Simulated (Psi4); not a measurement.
# C3H3O (SMILES O=C1[CH]C1): U-r2SCAN/aug-cc-pVDZ

What is the vertical electron affinity of C3H3O at U-r2SCAN/aug-cc-pVDZ? 

The results are computed with Psi4 1.11.

1 further run of the same task is left out (set aside as unsound or not needed).

## (1) Starting point

The species is C3H3O (7 atoms), meant as a doublet with charge 0. As SMILES, `O=C1[CH]C1`. Geometry: relaxed at GFN2-xTB.

Bond lengths: O1–C2 1.188 Å, C2–C3 1.346 Å, C2–C4 1.620 Å, C3–C4 1.466 Å, C3–H5 1.067 Å, C4–H6 1.082 Å, C4–H7 1.084 Å. Some angles: O1–C2–C3 163.3°, O1–C2–C4 137.9°, C3–C2–C4 58.4°, C2–C3–C4 70.2°, C2–C4–C3 51.4°, C2–C3–H5 136.5°, C4–C3–H5 132.0°, C2–C4–H6 107.4°, C2–C4–H7 128.1°, C3–C4–H6 121.1°.

## (2) Energy and gradient at U-r2SCAN/aug-cc-pVDZ

The input, input.dat:

```
memory 1600 mb

molecule mol {
  0 2
  O
  C 1 R2
  C 2 R3 1 A3
  C 3 R4 2 A4 1 D4
  H 3 R5 2 A5 1 D5
  H 4 R6 3 A6 5 D6
  H 4 R7 6 A7 2 D7

  R2 = 1.188434
  R3 = 1.346055
  A3 = 163.2631
  R4 = 1.465871
  A4 = 70.23125
  D4 = -167.8458
  R5 = 1.066985
  A5 = 136.49517
  D5 = 61.26145
  R6 = 1.081772
  A6 = 121.14109
  D6 = -136.54676
  R7 = 1.084116
  A7 = 113.93117
  D7 = 147.69232
  units angstrom
  symmetry c1
  no_reorient
  no_com
}

set basis aug-cc-pVDZ
set reference uks
set puream true
set e_convergence 1e-09
set d_convergence 1e-08
set scf_type pk
set dft_radial_points 99
set dft_spherical_points 590
set maxiter 200

result, w = gradient("r2scan", return_wfn=True)
oeprop(w, "WIBERG_LOWDIN_INDICES", "MAYER_INDICES", "DIPOLE", title="R2SCAN")
```

Started as:

```bash
psi4 input.dat output.dat -n 1
```

output.dat:

```text
[...]
  Running in c1 symmetry.
[...]
  Nuclear repulsion =  101.910364418062798
[...]
  Multiplicity = 2
[...]
  Nalpha       = 15
  Nbeta        = 14
[...]
    Number of basis functions: 119
[...]
   @UKS iter   1:  -190.82064814318795   -1.24081e-01   6.44681e-03 DIIS/ADIIS
[...]
   @UKS iter  16:  -191.13946299358588   -2.10605e-11   9.51988e-09 DIIS
[...]
   @S^2 Observed:                7.603994183E-01
[...]
    Orbital Energies [Eh]
    ---------------------
    Alpha Occupied:
       1A    -19.008874     2A    -10.164019     3A    -10.093378
       4A    -10.092117     5A     -1.055350     6A     -0.865379
       7A     -0.611053     8A     -0.537584     9A     -0.464531
      10A     -0.450604    11A     -0.416614    12A     -0.378666
      13A     -0.353180    14A     -0.252670    15A     -0.205783
    Alpha Virtual:
      16A     -0.025428    17A      0.004438    18A      0.023042
      19A      0.037624    20A      0.039733    21A      0.065829
      22A      0.080755    23A      0.082989    24A      0.092398
      25A      0.103173    26A      0.108118    27A      0.112393
[...]
  @UKS Final Energy:  -191.13946299358588
   => Energetics <=
    Nuclear Repulsion Energy =            101.9103644180627981
    One-Electron Energy =                -459.7457196682989888
    Two-Electron Energy =                 192.5170162871550588
    DFT Exchange-Correlation Energy =     -25.8211240305047340
    Empirical Dispersion Energy =           0.0000000000000000
    VV10 Nonlocal Energy =                  0.0000000000000000
    Total Energy =                       -191.1394629935858802
[...]
  -Total Gradient:
     Atom            X                  Y                   Z
    ------   -----------------  -----------------  -----------------
       1       -0.003071182363     0.000060879660     0.023758905063
       2        0.004487262772     0.003068495092    -0.001577694217
       3        0.009923986992     0.000920207181    -0.005187214950
       4       -0.003494806840    -0.003009933058    -0.009515523648
       5       -0.011464851031     0.007335555586    -0.008208672711
       6        0.010109720395    -0.002127385238     0.004271497607
       7       -0.006502468335    -0.006148265123    -0.003726917784
[...]
 Multipole Moments:
 ------------------------------------------------------------------------------------
     Multipole            Electronic (a.u.)      Nuclear  (a.u.)        Total (a.u.)
 ------------------------------------------------------------------------------------
 L = 1.  Multiply by 2.5417464519 to convert [e a0] to [Debye]
 Dipole X            :          0.2056496           -0.0632642            0.1423854
 Dipole Y            :         -1.3611659            1.5743978            0.2132319
 Dipole Z            :         -2.5574663            3.5463274            0.9888611
 Magnitude           :                                                    1.0215614
[...]
```

Wall time 92 s (1 thread of Intel Xeon 6975P-C (Granite Rapids), shared host); peak memory 0.74 GiB.

## (3) The singlet anion at the same level

The input, job.dat:

```
memory 1.6 GB

molecule mol {
  -1 1
  O
  C 1 1.188434
  C 2 1.346055 1 163.2631
  C 3 1.465871 2 70.23125 1 -167.8458
  H 3 1.066985 2 136.49517 1 61.26145
  H 4 1.081772 3 121.14109 5 -136.54676
  H 4 1.084116 6 113.93117 2 147.69232
  symmetry c1
}

set {
  basis                aug-cc-pVDZ
  puream               true
  e_convergence        1e-09
  d_convergence        1e-08
  scf_type             pk
  dft_radial_points    99
  dft_spherical_points 590
}

E = gradient("r2scan")
```

Started as:

```bash
psi4 job.dat job.out -n 1
```

job.out:

```text
[...]
  Running in c1 symmetry.
[...]
  Nuclear repulsion =  101.910364418062798
[...]
  Multiplicity = 1
[...]
  Nalpha       = 15
  Nbeta        = 15
[...]
    Number of basis functions: 119
[...]
   @RKS iter   1:  -190.59335772359435    1.03209e-01   8.55861e-03 DIIS/ADIIS
[...]
   @RKS iter  14:  -191.18197338243979   -3.75167e-12   6.81632e-09 DIIS
[...]
    Orbital Energies [Eh]
    ---------------------
    Doubly Occupied:
       1A    -18.741464     2A     -9.901625     3A     -9.831349
       4A     -9.818034     5A     -0.797547     6A     -0.594056
       7A     -0.355162     8A     -0.285904     9A     -0.218099
      10A     -0.198593    11A     -0.161453    12A     -0.130332
      13A     -0.095488    14A      0.002925    15A      0.063394
[...]
  @RKS Final Energy:  -191.18197338243979
   => Energetics <=
    Nuclear Repulsion Energy =            101.9103644180627981
    One-Electron Energy =                -467.0626135099615794
    Two-Electron Energy =                 200.0675944341898003
    DFT Exchange-Correlation Energy =     -26.0973187247308047
    Empirical Dispersion Energy =           0.0000000000000000
    VV10 Nonlocal Energy =                  0.0000000000000000
    Total Energy =                       -191.1819733824397929
[...]
 Multipole Moments:
 ------------------------------------------------------------------------------------
     Multipole            Electronic (a.u.)      Nuclear  (a.u.)        Total (a.u.)
 ------------------------------------------------------------------------------------
 L = 1.  Multiply by 2.5417464519 to convert [e a0] to [Debye]
 Dipole X            :          0.4279682           -0.0632642            0.3647039
 Dipole Y            :         -1.4021366            1.5743978            0.1722611
 Dipole Z            :         -3.3959452            3.5463274            0.1503822
 Magnitude           :                                                    0.4304622
[...]
  -Total Gradient:
     Atom            X                  Y                   Z
    ------   -----------------  -----------------  -----------------
       1       -0.006080949991     0.005891145189     0.086168647673
       2       -0.005035196406    -0.015360134553    -0.089894684662
       3        0.001638484163     0.029172572005     0.012811720942
       4        0.008676180407    -0.013151674720     0.015420425095
       5       -0.005171832441     0.014658520361    -0.014438558095
       6        0.019446128742    -0.006854126945    -0.015725234383
       7       -0.013496082279    -0.014227985438     0.005422503120
[...]
```

Run time: 54 s. Hardware: 1 thread of Intel Xeon 6975P-C (Granite Rapids), shared host; peak memory 0.74 GiB.

## (4) Results

Level: U-r2SCAN/aug-cc-pVDZ.

| quantity | value |
| --- | --- |
| doublet C3H3O: total energy | -191.13946 Eh |
| doublet C3H3O: dipole moment | 2.60 D |
| doublet C3H3O: HOMO energy (highest over α and β) | -5.60 eV |
| doublet C3H3O: LUMO energy (lowest over α and β) | -4.15 eV |
| doublet C3H3O: ⟨S²⟩ | 0.760 |
| doublet C3H3O: largest force on an atom | 1.232 eV/Å |
| singlet anion: total energy | -191.18197 Eh |
| singlet anion: HOMO energy | 1.73 eV |
| singlet anion: LUMO energy | 3.43 eV |
| singlet anion: HOMO–LUMO gap (to an unbound level, set by the basis) | 1.71 eV |
| singlet anion: largest force on an atom | 4.697 eV/Å |
| vertical electron affinity (to the singlet anion) | 1.157 eV |

In words: At fixed nuclei the extra electron is bound by 1.16 eV (27 kcal/mol). The largest force (doublet C3H3O) is 1.23 eV/Å: the shape isn't a stationary point for this species at this level. The HOMO (singlet anion) lies at positive energy, 1.73 eV, as semi-local functionals often give for anions; only total energies tell whether the electron is bound.
